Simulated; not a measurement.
We consider litharge SnO, described by r²SCAN (plane waves, PAW).

Rigid layers of the crystal as relaxed at this level are moved apart or together. The widest spacing, a repeat of 8.84 Å, stands in for free layers and sets the zero of energy, though some interaction may remain there:

```json
[
 {"run": "1", "k mesh": "10×10×8", "layer repeat (Å)": "4.54", "energy against free layers (meV/Å²)": "-9.78", "gap on the mesh (eV)": "0.000"},
 {"run": "2", "k mesh": "10×10×8", "layer repeat (Å)": "4.69", "energy against free layers (meV/Å²)": "-12.63", "gap on the mesh (eV)": "0.000"},
 {"run": "3", "k mesh": "10×10×8", "layer repeat (Å)": "4.84", "energy against free layers (meV/Å²)": "-13.85", "gap on the mesh (eV)": "0.204"},
 {"run": "4", "k mesh": "10×10×8", "layer repeat (Å)": "5.04", "energy against free layers (meV/Å²)": "-13.88", "gap on the mesh (eV)": "0.538"},
 {"run": "5", "k mesh": "10×10×6", "layer repeat (Å)": "5.34", "energy against free layers (meV/Å²)": "-12.26", "gap on the mesh (eV)": "1.055"},
 {"run": "6", "k mesh": "10×10×6", "layer repeat (Å)": "5.84", "energy against free layers (meV/Å²)": "-8.62", "gap on the mesh (eV)": "1.850"},
 {"run": "7", "k mesh": "10×10×6", "layer repeat (Å)": "6.84", "energy against free layers (meV/Å²)": "-3.19", "gap on the mesh (eV)": "2.760"},
 {"run": "8", "k mesh": "10×10×4", "layer repeat (Å)": "8.84", "energy against free layers (meV/Å²)": "0.00", "gap on the mesh (eV)": "3.327"}
]
```

The lowest energy of these points lies at a layer repeat of 5.04 Å.

Spin–orbit coupling is not included.

Note: the cell comes from a level without a dispersion term, which matters for the spacing of layers, chains or molecules.
